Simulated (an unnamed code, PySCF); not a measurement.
Species: sum formula SiH₂S₂Cl₂, charge 0, multiplicity 1. 
Coordinates optimised at B3LYP-D3(BJ)/def2-TZVP (unnamed code):
SMILES: S[Si](Cl)(S)Cl
```xyz
7

S      1.8872     0.0742    -0.9528
Si    -0.0040     0.0035     0.0024
S     -1.1892    -1.4799    -0.9477
Cl     0.1202    -0.4107     2.0125
Cl    -0.7777     1.8926    -0.1880
H      2.1641    -1.2148    -0.6822
H     -2.0997    -1.5372     0.0415
```


Wanted: enthalpy of formation at 298 K (from the atomisation energy, B3LYP-D3(BJ)/def2-TZVP harmonic zero-point and thermal terms from PySCF, and the atoms' enthalpies of formation in the G2/97 table, which holds older values for B and Si; no spin-orbit terms, and no core term in the frozen-core levels), in kJ/mol. Correlated levels leave the core frozen unless marked. UHF or UKS for open shells. No spin-orbit coupling. Non-relativistic unless marked X2C. The coupled-cluster limit lacks core correlation, which all-electron functionals hold. Basis-set limits of correlation are two-point, X^-3; Hartree-Fock from the larger set (for Q and 5 zeta extrapolated as (X+1)exp(-9√X)). The bracket is a focal-point correction in the basis named.

```
level                                                                             program  enthalpy of formation at 298 K (kJ/mol)
-------------------------------------------------------------------------  --------------  ---------------------------------------
revPBE-D4/def2-TZVPD                                                      unnamed + dftd4                                   -451.6
RI-MP2/aug-cc-pV(T+d)Z                                                            unnamed                                   -467.8
SCS-MP2/6-31G                                                                     unnamed                                    397.0
SCS-MP2/cc-pV(Q+d)Z                                                               unnamed                                   -468.9
CCSD/CBS(cc-pV(T+d)Z,cc-pV(Q+d)Z)                                                 unnamed                                   -423.4
CCSD(T)/STO-3G                                                                    unnamed                                   -366.6
CCSD(T)/aug-cc-pV(D+d)Z                                                           unnamed                                   -261.8
X2C-CCSD(T)/cc-pVTZ-DK                                                            unnamed                                   -342.8
RI-MP2/CBS(aug-cc-pV(T+d)Z,aug-cc-pV(Q+d)Z)+[CCSD(T)-MP2]/aug-cc-pV(Q+d)Z         unnamed                                   -479.6
CCSD(T)/CBS(cc-pV(Q+d)Z,cc-pV(5+d)Z)                                              unnamed                                   -483.9
```
